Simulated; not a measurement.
Consider the substitution at a C–C bond: `CCOCN` + H–F → `NCOCF` + CH₄.

Gas-phase electronic energies from the program, PBE0-D4/def2-TZVP geometries. CCSD(T)/CBS is the MP2 limit (def2-TZVPP, def2-QZVPP) plus CCSD(T) − MP2 in def2-TZVPP, frozen cores. This one scheme is used for every species. DFT in def2-TZVPP. One conformer a species, not always the lowest.

CCSD(T)/CBS gives +0.14 eV.

Q: Another level gave +0.05 eV. Which?
A. MP2/def2-TZVPP
B. PBE0-D4/def2-TZVPP
C. r2SCAN/def2-TZVPP
D. SCS-MP2/def2-TZVPP

A: B. PBE0-D4 0.05, r2SCAN -0.05, SCS-MP2/def2-TZVPP 0.10, MP2/def2-TZVPP 0.17 eV.

Largest T1 diagnostic among the species: 0.011.

In def2-TZVPP, CCSD(T) changes the Hartree–Fock value by +0.18 eV (the triples alone add +0.00 eV) and MP2 changes it by +0.26 eV. From PBE to PBE0 (25 % exact exchange), in def2-TZVPP and without D4, ΔE moves by +0.06 eV.

CCSD(T)/CBS has its own doubt, a few kJ/mol and more with outer-core shells, so smaller differences from it don't rank the levels.

Wall times of runs on species here (2 to 14 atoms): PBE0-D4/def2-TZVPP single point (4 runs), 0.15 to 3.2 s each; CCSD(T)/def2-TZVPP single point (4 runs), 0.25 s to 5 min each. They ran on 2 to 4 threads of Arm Neoverse V1 or Intel Xeon at 2.6 GHz (where recorded). Some hosts were shared, and the program was a development build.
